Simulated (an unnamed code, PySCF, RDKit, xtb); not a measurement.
**C2H2FS: a search for the lowest isomer**

Task: start from the formula C2H2FS (odd number of electrons), draw up candidate structures, narrow them down in stages, and characterise the one that lies lowest at 298.15 K.

The funnel: GFN2-xTB relaxations, single points with a density functional, relaxations at PBE0-D3(BJ)/def2-SVP, harmonic vibrations, and a last energy at a higher level. All values are calculated.

6 further runs of the same task are left out: 1 that didn't finish, 5 set aside as unsound or not needed.

## 1. Possible bonding patterns

A program enumerates the bonding patterns with one Lewis structure each (two rings at most, one unusual centre or charged pair), with their diastereomers. O–O, O–halogen and N–halogen bonds and N–N–N chains are not drawn. That gives 29 candidates.

c040 [CH]=[SH]#CF; c043 C=[C]SF; c081 C#C[SH]F; c160 F/C=C\[S]; c236 F[S]1C=C1; c300 [CH]=CSF; c373 [C]#SCF; c384 F[S@@]1=[C]C1; c387 F[SH]1[C]=C1; c390 [CH]=S=CF; c409 [CH2]S#CF; c411 F[C]C[S]; c444 [C]#[SH]=CF; c473 FC[C]=S; c499 F[C@@H]1[C]=[SH]1; c527 F[C@@H]1[CH]S1; c566 F/C=[C]/S; c588 C=C(F)[S]; c590 F/C=C/[S]; c611 [CH][C@H](F)[S]; c645 FC#C[SH2]; c705 FC1=C[SH]1; c741 F/[C]=C/S; c777 [C]#S(=C)F; c880 F/[C]=C\S; c882 F[C]1CS1; c922 [CH]=C(F)S; c941 [CH]=S(#C)F; c985 F/C=[C]\S.

Candidates are built by distance geometry, with a force field where one applies, in up to four conformers (letters a to d). 16 starts with atoms placed at random are added, to find patterns that the rules miss.

## 2. Cheap relaxation of all starts

All 45 starts are relaxed the same way. One of them, c533 (atoms placed at random), in full:

Contents of start.xyz:

```xyz
6
c533
C     -1.065080     0.471970     0.557950
C      0.821150    -0.644410     0.306820
F      1.122300    -1.177030     1.442260
S     -0.175930    -1.014990    -1.158190
H     -1.765800     0.021320    -0.513510
H     -0.018950    -1.331450     0.638240
```

Launch:

```bash
$ xtb start.xyz --gfn 2 --opt --uhf 1
```

The program printed (excerpt; [...] marks lines left out):

```text
* xtb version 6.7.1
[...]
          :  # basis functions                  24          :
[...]
          :  # electrons                        23          :
[...]
          :  Hamiltonian                  GFN2-xTB          :
[...]
          :  net charge                          0          :
          :  unpaired electrons                  1          :
[...]
   *** convergence criteria satisfied after 20 iterations ***
[...]
   *** GEOMETRY OPTIMIZATION CONVERGED AFTER 22 ITERATIONS ***
[...]
   *** convergence criteria satisfied after 3 iterations ***
[...]
         ::                     SUMMARY                     ::
         :::::::::::::::::::::::::::::::::::::::::::::::::::::
         :: total energy             -13.169662704007 Eh    ::
         :: gradient norm              0.000537575031 Eh/a0 ::
         :: HOMO-LUMO gap              2.808918038594 eV    ::
         ::.................................................::
         :: SCC energy               -13.260421077013 Eh    ::
         :: -> isotropic ES            0.013123882697 Eh    ::
         :: -> anisotropic ES          0.001002416637 Eh    ::
         :: -> anisotropic XC         -0.000267140176 Eh    ::
         :: -> dispersion             -0.002854147300 Eh    ::
         :: repulsion energy           0.090758373006 Eh    ::
         :: add. restraining           0.000000000000 Eh    ::
         :: total charge              -0.000000000000 e     ::
         :::::::::::::::::::::::::::::::::::::::::::::::::::::
[...]
        12        1.0000           -0.3514677              -9.5639 (HOMO)
        13                         -0.2482418              -6.7550 (LUMO)
[...]
     #   Z          covCN         q      C6AA      α(0)
     1   6 C        2.881    -0.077    29.926     8.968
     2   6 C        3.655     0.190    17.850     6.065
     3   9 F        0.791    -0.212    11.360     3.981
     4  16 S        1.950    -0.022   141.970    20.054
     5   1 H        0.927     0.070     2.087     2.259
     6   1 H        0.925     0.052     2.296     2.370
[...]
     #   Z sym  total        # sym  WBO       # sym  WBO       # sym  WBO
 ---------------------------------------------------------------------------
     1   6 C    3.455 --     4 S    1.386     2 C    1.056     5 H    0.966
     2   6 C    3.867 --     1 C    1.056     3 F    0.966     6 H    0.948
                             4 S    0.893
     3   9 F    1.087 --     2 C    0.966
     4  16 S    2.385 --     1 C    1.386     2 C    0.893
     5   1 H    0.995 --     1 C    0.966
     6   1 H    0.997 --     2 C    0.948
 ---------------------------------------------------------------------------
[...]
molecular dipole:
                 x           y           z       tot (Debye)
 q only:       -0.614      -0.238      -0.139
   full:       -0.787      -0.424       0.065       2.279
molecular quadrupole (traceless):
[...]
          | TOTAL ENERGY              -13.169662704007 Eh   |
          | GRADIENT NORM               0.000537575031 Eh/α |
          | HOMO-LUMO GAP               2.808918038594 eV   |
           -------------------------------------------------
[...]
```

## 3. The minima found

44 of the 45 relaxations converged; 14 ended on a minimum already found. 30 distinct structures remain, the lowest 22 here:

```tsv
label	start	SMILES after	spin	energy (kcal/mol)	note
c590a	drawn	F/C=C/[S]	doublet	0.0	
c588a	drawn	C=C(F)[S]	doublet	1.6	
c733	random and drawn	[F][CH][CH][S] ‡	doublet	2.3	
c473a	drawn	FC[C]=S	doublet	19.6	
c611a	drawn	F[C@@H]1[CH]S1	doublet	21.2	bonds changed
c882a	drawn	F[C]1CS1	doublet	22.6	
c143	random and drawn	F[C@@H]1[CH]S1	doublet	23.5	
c043a	drawn	C=[C]SF	doublet	28.1	
c418	random	[F][CH][C][SH] ‡	doublet	32.3	
c985a	drawn and random	F/C=[C]\S	doublet	32.8	
c604	random	[F][C][CH][SH] ‡	doublet	38.2	
c880a	drawn and random	F/[C]=C\S	doublet	40.4	
c040a	drawn and random	[F][C][CH][SH] ‡	doublet	42.2	bonds changed
c922a	drawn	[CH]=C(F)S	doublet	43.8	
c300a	drawn	[CH]=CSF	doublet	46.3	
c268	random	[CH]=C(F)S	doublet	46.6	
c081a	drawn	[CH][C][SH].[F] ‡	doublet	48.2	loosely bound
c236a	drawn	F[S]1C=C1	doublet	51.8	
c384a	drawn	[F][S]1[C][CH2]1 ‡	doublet	67.5	
c982	random	[C]1[CH][S]1.[FH] ‡	doublet	67.9	fell apart
c705a	drawn	FC1=C[SH]1	doublet	69.0	
c373a	drawn	[C]#SCF	doublet	76.1
```

‡ marks the bonded skeleton alone, with all bonds drawn single: no Lewis structure was assigned that passes a check against the bond lengths.

GFN2-xTB has no spin polarisation, so it can't rank spin states and is rough for open shells.

## 4. Single points on the low minima

A choice of the minima (the low ones first, few conformers of a pattern, up to a cap) and the lowest that fell apart get a single point at r2SCAN-D4/def2-SVP on the tight-binding geometry, and one at HF/STO-3G for comparison. The first, c590a:

Contents of input.yaml:

```yaml
crystal:
  periodic: [false, false, false]
  atoms:
    - {symbol: C, position_ang: [-1.215708, 1.291154, -0.792809]}
    - {symbol: C, position_ang: [0.106668, 1.366743, -0.992514]}
    - {symbol: F, position_ang: [-1.747784, 1.524477, 0.407680]}
    - {symbol: S, position_ang: [0.819820, 1.081138, -2.511898]}
    - {symbol: H, position_ang: [-1.951652, 1.051288, -1.545532]}
    - {symbol: H, position_ang: [0.770569, 1.616882, -0.175578]}
basis:
  gaussian:
    orbitals: def2-SVP
scf:
  lower_state_search: off
magnetization:
  spin_polarized: true
  initial_magnetization: 1
hamiltonian:
  xc: {name: r2SCAN}
  dispersion: d4
```

Launch:

```bash
$ dft run input.yaml --threads 1 --pin off --max-ram 2610MiB --events-out events.jsonl --progress --plain --runs-dir runs
```

The program printed (excerpt; [...] marks lines left out):

```text
Warning: RAYON_NUM_THREADS=1 ignored (pool sized by the plan → 1); use --threads N
Functional definition: r2SCAN
  name "r2SCAN"
[...]
785 factors; their error is unknown
[...]
mean field -15646.88545206 eV, -575.0124345232 hartree, gradient 9.8e-6 eV, S^2 0.773640; 0 other end points of the search recorded, 0 dependent functions left out
reference -15646.88545877 eV, -575.0124347699 hartree; 20, 19 occupied and 50, 51 virtual orbitals, 785 factors
Total energy: -15646.90977063 eV, -575.0133282142 hartree
Checks for a lower state left out: stability, starts, cluster_reference, orbital_swaps, neighbouring_geometries, increment
```

Wall time 7.2 s (1 thread of AMD EPYC (Zen 3), shared host).

Relative energies in kcal/mol, each column from its lowest structure that stays in one piece:

```tsv
label	SMILES	spin	GFN2-xTB	HF/STO-3G	r2SCAN-D4/def2-SVP
c588a	C=C(F)[S]	doublet	1.6	0.0	0.0
c590a	F/C=C/[S]	doublet	0.0	2.4	0.7
c733	[F][CH][CH][S] ‡	doublet	2.3	2.4	2.1
c473a	FC[C]=S	doublet	19.6	29.9	17.1
c611a	F[C@@H]1[CH]S1	doublet	21.2	34.2	21.3
c143	F[C@@H]1[CH]S1	doublet	23.5	35.2	22.5
c882a	F[C]1CS1	doublet	22.6	27.1	24.0
c418	[F][CH][C][SH] ‡	doublet	32.3	40.1	30.8
c985a	F/C=[C]\S	doublet	32.8	40.6	31.1
c604	[F][C][CH][SH] ‡	doublet	38.2	39.1	37.7
c043a	C=[C]SF	doublet	28.1	72.8	39.7
c982	[C]1[CH][S]1.[FH] ‡	doublet	67.9	110.0	59.7
```

‡ marks the bonded skeleton alone, with all bonds drawn single: no Lewis structure was assigned that passes a check against the bond lengths.

## 5. Relaxing the best candidates

4 candidates are relaxed at PBE0-D3(BJ)/def2-SVP (chosen among the lowest in one piece). The first, c588a:

Contents of input.yaml:

```yaml
crystal:
  periodic: [false, false, false]
  atoms:
    - {symbol: C, position_ang: [-1.226057, 1.391655, -0.646914]}
    - {symbol: C, position_ang: [0.022230, 1.271185, -1.119987]}
    - {symbol: F, position_ang: [0.943423, 2.187159, -0.782822]}
    - {symbol: S, position_ang: [0.570850, 0.020837, -2.148700]}
    - {symbol: H, position_ang: [-1.974334, 0.667844, -0.906946]}
    - {symbol: H, position_ang: [-1.495799, 2.208746, -0.001024]}
basis:
  gaussian:
    orbitals: def2-SVP
magnetization:
  spin_polarized: true
  initial_magnetization: 1
hamiltonian:
  xc: {name: PBE0}
  dispersion: d3bj
relax:
  f_tol: 0.003
```

Launch:

```bash
$ dft run input.yaml --threads 1 --pin off --max-ram 2610MiB --events-out events.jsonl --progress --plain --runs-dir runs
```

The program printed (excerpt; [...] marks lines left out):

```text
Warning: RAYON_NUM_THREADS=1 ignored (pool sized by the plan → 1); use --threads N
[...]
Functional definition: PBE0
  name "PBE0"
[...]
755 factors; integrals over basis functions are off by at most 2.5e-4 eV
[...]
mean field -15641.12240880 eV, -574.8006465899 hartree, gradient 2.1e-5 eV, S^2 0.781934; 2 other end points of the search recorded, 0 dependent functions left out
[...]
reference -15641.12242511 eV, -574.8006471891 hartree; 20, 19 occupied and 50, 51 virtual orbitals, 755 factors
relax step   1: F+E_penalty+E_count = -15641.21729038 eV  Δ(F+E_penalty+E_count) = +0.000e0 eV  max|allowed force component| = 2.049e0 eV/Å  Δτ_max = 0.0000 Å  (89 SCF iters, accepted)
[...]
relax step   6: F+E_penalty+E_count = -15641.28271555 eV  Δ(F+E_penalty+E_count) = -2.394e-3 eV  max|allowed force component| = 1.523e-2 eV/Å  Δτ_max = 0.0118 Å  (43 SCF iters, accepted)
[...]
755 factors; integrals over basis functions are off by at most 2.7e-4 eV
[...]
mean field -15641.18783509 eV, -574.8030509618 hartree, gradient 4.4e-5 eV, S^2 0.787763; 3 other end points of the search recorded, 0 dependent functions left out
[...]
reference -15641.18785151 eV, -574.8030515651 hartree; 20, 19 occupied and 50, 51 virtual orbitals, 755 factors
Total energy: -15641.28274055 eV, -574.8065386730 hartree
Atom 0 at    -1.228983     1.389717    -0.646441 Å, force     0.002665     0.002275     0.000613 eV/Å
Atom 1 at     0.052072     1.255349    -1.140649 Å, force    -0.000579    -0.000436    -0.000069 eV/Å
Atom 2 at     0.923055     2.195588    -0.770253 Å, force    -0.001770    -0.001231    -0.000308 eV/Å
Atom 3 at     0.564026     0.024327    -2.144356 Å, force     0.000067     0.001034     0.000693 eV/Å
Atom 4 at    -1.987060     0.654218    -0.912078 Å, force    -0.000621    -0.000304     0.000006 eV/Å
Atom 5 at    -1.482797     2.228227     0.007383 Å, force     0.000237    -0.001338    -0.000935 eV/Å
Dipole moment:    -0.422605     0.076818     0.185278 e Å
```

It took 69 s on 1 thread of AMD EPYC (Zen 3), shared host.

Energy change by step (eV): 0.0000, -0.0438, -0.0629, -0.0630, -0.0570, -0.0654, -0.0654.

After the run. Bond lengths: C1–C2 1.380 Å, C2–F3 1.334 Å, C2–S4 1.669 Å, C1–H5 1.089 Å, C1–H6 1.093 Å. Angles: C1–C2–F3 116.0°, C1–C2–S4 124.9°, F3–C2–S4 119.1°, C2–C1–H5 119.5°, C2–C1–H6 120.3°, H5–C1–H6 120.1°.

## 6. After refinement

```tsv
label	spin	r2SCAN-D4/def2-SVP (kcal/mol)	PBE0-D3(BJ)/def2-SVP, relaxed (kcal/mol)	time
c588a	doublet	0.0	0.0	69 s
c590a	doublet	0.7	0.2	75 s
c733	doublet	2.1	1.6	69 s
c473a	doublet	17.1	18.6	59 s
```

c588a: Bond lengths: C1–C2 1.380 Å, C2–F3 1.334 Å, C2–S4 1.669 Å, C1–H5 1.089 Å, C1–H6 1.093 Å. Angles: C1–C2–F3 116.0°, C1–C2–S4 124.9°, F3–C2–S4 119.1°, C2–C1–H5 119.5°, C2–C1–H6 120.3°, H5–C1–H6 120.1°.

c590a: Bond lengths: C1–C2 1.366 Å, C1–F3 1.315 Å, C2–S4 1.687 Å, C1–H5 1.095 Å, C2–H6 1.099 Å. Angles: C1–C2–S4 121.2°, C2–C1–F3 121.7°, C1–C2–H6 117.2°, S4–C2–H6 121.6°, C2–C1–H5 124.0°, F3–C1–H5 114.4°.

c733: Bond lengths: C1–C2 1.368 Å, C2–F3 1.308 Å, C1–S4 1.685 Å, C2–H5 1.096 Å, C1–H6 1.098 Å. Angles: C1–C2–F3 122.9°, C2–C1–S4 124.2°, C1–C2–H5 123.7°, F3–C2–H5 113.4°, C2–C1–H6 114.9°, S4–C1–H6 120.8°.

c473a: Bond lengths: C1–C2 1.458 Å, C1–F3 1.371 Å, C2–S4 1.565 Å, C1–H5 1.107 Å, C1–H6 1.107 Å. Angles: C1–C2–S4 139.0°, C2–C1–F3 115.4°, C2–C1–H5 108.0°, C2–C1–H6 108.0°, F3–C1–H5 109.2°, F3–C1–H6 109.2°, H5–C1–H6 106.7°.

## 7. Vibrations and thermal terms

The lowest few in one piece go on as finalists (c473a drops out). Harmonic vibrations at PBE0-D3(BJ)/def2-SVP test each finalist and give the zero-point energy and the thermal terms. The first, c588a:

Contents of input.yaml:

```yaml
crystal:
  periodic: [false, false, false]
  atoms:
    - symbol: C
      position_ang: [-1.228983, 1.389717, -0.646441]
    - symbol: C
      position_ang: [0.052072, 1.255349, -1.140649]
    - symbol: F
      position_ang: [0.923055, 2.195588, -0.770253]
    - symbol: S
      position_ang: [0.564026, 0.024327, -2.144356]
    - symbol: H
      position_ang: [-1.987060, 0.654218, -0.912078]
    - symbol: H
      position_ang: [-1.482797, 2.228227, 0.007383]
basis:
  gaussian:
    orbitals: def2-SVP
magnetization:
  spin_polarized: true
  initial_magnetization: 1
hamiltonian:
  xc: pbe0
  dispersion: d3bj
scf:
  lower_state_search: "off"
phonons: {}
```

Launch:

```bash
$ dft run input.yaml --threads 1 --pin off --max-ram 2610MiB --events-out events.jsonl --progress --plain --runs-dir runs
```

The program printed (excerpt; [...] marks lines left out):

```text
Warning: RAYON_NUM_THREADS=1 ignored (pool sized by the plan → 1); use --threads N
[... 2 set-up lines as earlier in the session ...]
[...]
756 factors; integrals over basis functions are off by at most 2.7e-4 eV
[...]
mean field -15641.18783117 eV, -574.8030508176 hartree, gradient 4.1e-6 eV, S^2 0.787762; 0 other end points of the search recorded, 0 dependent functions left out
[...]
reference -15641.18784749 eV, -574.8030514172 hartree; 20, 19 occupied and 50, 51 virtual orbitals, 756 factors
[...]
756 factors; integrals over basis functions are off by at most 2.7e-4 eV
[...]
mean field -15641.18763201 eV, -574.8030434988 hartree, gradient 2.1e-6 eV, S^2 0.787467; 0 other end points of the search recorded, 0 dependent functions left out
[...]
reference -15641.18764833 eV, -574.8030440985 hartree; 20, 19 occupied and 50, 51 virtual orbitals, 756 factors
[...]
reference -15641.18780156 eV, -574.8030497294 hartree; 20, 19 occupied and 50, 51 virtual orbitals, 756 factors
Total energy: -15641.28273653 eV, -574.8065385253 hartree
Atom 0 at    -1.228983     1.389717    -0.646441 Å, force     0.002619     0.002286     0.000636 eV/Å
Atom 1 at     0.052072     1.255349    -1.140649 Å, force    -0.000490    -0.000426    -0.000097 eV/Å
Atom 2 at     0.923055     2.195588    -0.770253 Å, force    -0.001804    -0.001259    -0.000314 eV/Å
Atom 3 at     0.564026     0.024327    -2.144356 Å, force     0.000072     0.001043     0.000701 eV/Å
Atom 4 at    -1.987060     0.654218    -0.912078 Å, force    -0.000637    -0.000299     0.000014 eV/Å
Atom 5 at    -1.482797     2.228227     0.007383 Å, force     0.000240    -0.001344    -0.000940 eV/Å
Dipole moment:    -0.422605     0.076816     0.185277 e Å
Vibrations: 377.28 381.57 452.75 601.73 757.54 848.66 960.92 1185.34 1329.08 1482.08 3185.95 3321.38 cm⁻¹, zero-point energy 0.922707 eV
Checks for a lower state left out: stability, starts, cluster_reference, orbital_swaps, neighbouring_geometries, increment
```

Run time: 2.9 min. Hardware: 1 thread of AMD EPYC (Zen 3), shared host.

## 8. Zero-point energy and free-energy terms

At 298.15 K and 1 atm, ideal gas, rigid rotor and harmonic oscillator:

```tsv
label	SMILES	spin	point group	lowest mode (cm⁻¹)	zero-point (kcal/mol)	G − E (kcal/mol)
c588a	C=C(F)[S]	doublet	Cs	377	21.3	3.9
c590a	F/C=C/[S]	doublet	Cs	220	21.9	4.5
c733	F[CH][CH][S]	doublet	Cs	215	22.1	4.6
```

## 9. The final energy

Single points at CCSD(T)/def2-SVP + MP2/def2-TZVPP - MP2/def2-SVP on the refined geometries decide the order.

c588a, CCSD(T)/def2-SVP:

Contents of input.yaml:

```yaml
crystal:
  periodic: [false, false, false]
  atoms:
    - {symbol: C, position_ang: [-1.228983, 1.389717, -0.646441]}
    - {symbol: C, position_ang: [0.052072, 1.255349, -1.140649]}
    - {symbol: F, position_ang: [0.923055, 2.195588, -0.770253]}
    - {symbol: S, position_ang: [0.564026, 0.024327, -2.144356]}
    - {symbol: H, position_ang: [-1.987060, 0.654218, -0.912078]}
    - {symbol: H, position_ang: [-1.482797, 2.228227, 0.007383]}
basis:
  gaussian: {orbitals: def2-SVP}
scf: {omitted_lower_state_checks: [cluster_reference]}
correlation: {method: ccsd_t, frozen_orbitals: {H: 0, C: 1, F: 1, S: 5}}
magnetization: {spin_polarized: true, initial_magnetization: 1}
```

Launch:

```bash
$ dft run input.yaml --threads 1 --pin off --max-ram 2610MiB --events-out events.jsonl --progress --plain --runs-dir runs
```

The program printed (excerpt; [...] marks lines left out):

```text
Warning: RAYON_NUM_THREADS=1 ignored (pool sized by the plan → 1); use --threads N
Functional definition: HF
  name "HF"
[...]
685 factors; integrals over basis functions are off by at most 1.3e-3 eV
[...]
mean field -15607.39986617 eV, -573.5613660061 hartree, gradient 1.9e-6 eV, S^2 0.979376; 5 other end points of the search recorded, 0 dependent functions left out
8 core orbitals not correlated: weight in the atoms' cores, before any rotation towards them, 1.000 or more for the frozen orbitals, at most 0.000 for the correlated occupied ones
reference -15607.39986617 eV, -573.5613660061 hartree; 12, 11 occupied and 50, 51 virtual orbitals, 685 factors
second order -14.53208239 eV of doubles, -0.00000000 eV of singles
cycle   1  -15.05350457 eV  change   -5.2e-1 eV  update   1.1e-1
[...]
cycle  13  -15.71158889 eV  change   -1.5e-5 eV  update   1.6e-5
perturbative correction -0.48446970 eV, -0.0178039332 hartree
Total energy: -15623.59592476 eV, -574.1565601813 hartree
Checks for a lower state left out: cluster_reference
```

Wall time 33 s (1 thread of AMD EPYC (Zen 3), shared host).

## 10. c588a at MP2/def2-TZVPP

input.yaml: that of step 9 with these lines changed.

```diff
@@ -10,5 +10,4 @@
 basis:
-  gaussian: {orbitals: def2-SVP}
-scf: {omitted_lower_state_checks: [cluster_reference]}
-correlation: {method: ccsd_t, frozen_orbitals: {H: 0, C: 1, F: 1, S: 5}}
+  gaussian: {orbitals: def2-TZVPP}
 magnetization: {spin_polarized: true, initial_magnetization: 1}
+correlation: {method: mp2, frozen_orbitals: {H: 0, C: 1, F: 1, S: 5}}
```

Launch:

```bash
$ dft run input.yaml --threads 1 --pin off --max-ram 2610MiB --events-out events.jsonl --progress --plain --runs-dir runs
```

The program printed (excerpt; [...] marks lines left out):

```text
Warning: RAYON_NUM_THREADS=1 ignored (pool sized by the plan → 1); use --threads N
[... 2 set-up lines as earlier in the session ...]
[...]
998 factors; integrals over basis functions are off by at most 6.2e-4 eV
[...]
mean field -15616.98258483 eV, -573.9135244214 hartree, gradient 2.9e-6 eV, S^2 0.982493; 5 other end points of the search recorded, 0 dependent functions left out
8 core orbitals not correlated: weight in the atoms' cores, before any rotation towards them, 1.000 or more for the frozen orbitals, at most 0.000 for the correlated occupied ones
reference -15616.98258483 eV, -573.9135244214 hartree; 12, 11 occupied and 143, 144 virtual orbitals, 998 factors
second order -18.85475256 eV of doubles, -0.00000000 eV of singles
Total energy: -15635.83733739 eV, -574.6064237977 hartree
```

Run time: 46 s. Hardware: 1 thread of AMD EPYC (Zen 3), shared host.

## 11. c590a at CCSD(T)/def2-SVP

Contents of input.yaml:

```yaml
basis:
  gaussian:
    orbitals: def2-SVP
crystal:
  periodic: [false, false, false]
  atoms:
    - {symbol: C, position_ang: [-1.215745, 1.294788, -0.784915]}
    - {symbol: C, position_ang: [0.130931, 1.367734, -0.999811]}
    - {symbol: F, position_ang: [-1.738649, 1.521894, 0.399912]}
    - {symbol: S, position_ang: [0.788219, 1.074138, -2.525019]}
    - {symbol: H, position_ang: [-1.946754, 1.048008, -1.561789]}
    - {symbol: H, position_ang: [0.763910, 1.625121, -0.139031]}
magnetization:
  spin_polarized: true
  initial_magnetization: 1
correlation:
  method: ccsd_t
  frozen_orbitals: {H: 0, C: 1, F: 1, S: 5}
scf:
  omitted_lower_state_checks: [cluster_reference]
```

Launch:

```bash
$ dft run input.yaml --threads 1 --pin off --max-ram 2610MiB --events-out events.jsonl --progress --plain --runs-dir runs
```

The program printed (excerpt; [...] marks lines left out):

```text
Warning: RAYON_NUM_THREADS=1 ignored (pool sized by the plan → 1); use --threads N
[... 2 set-up lines as earlier in the session ...]
[...]
684 factors; integrals over basis functions are off by at most 1.6e-3 eV
[...]
mean field -15607.38759329 eV, -573.5609149862 hartree, gradient 3.1e-6 eV, S^2 0.945345; 4 other end points of the search recorded, 0 dependent functions left out
8 core orbitals not correlated: weight in the atoms' cores, before any rotation towards them, 1.000 or more for the frozen orbitals, at most 0.000 for the correlated occupied ones
reference -15607.38759329 eV, -573.5609149862 hartree; 12, 11 occupied and 50, 51 virtual orbitals, 684 factors
second order -14.54624093 eV of doubles, -0.00000000 eV of singles
cycle   1  -15.07322443 eV  change   -5.3e-1 eV  update   1.0e-1
[...]
cycle  13  -15.71511363 eV  change   -1.4e-5 eV  update   1.6e-5
perturbative correction -0.47328882 eV, -0.0173930433 hartree
Total energy: -15623.57599574 eV, -574.1558278034 hartree
Checks for a lower state left out: cluster_reference
```

Run time: 25 s. Hardware: 1 thread of AMD EPYC (Zen 3), shared host.

(Part 1 of 2 ends here.)
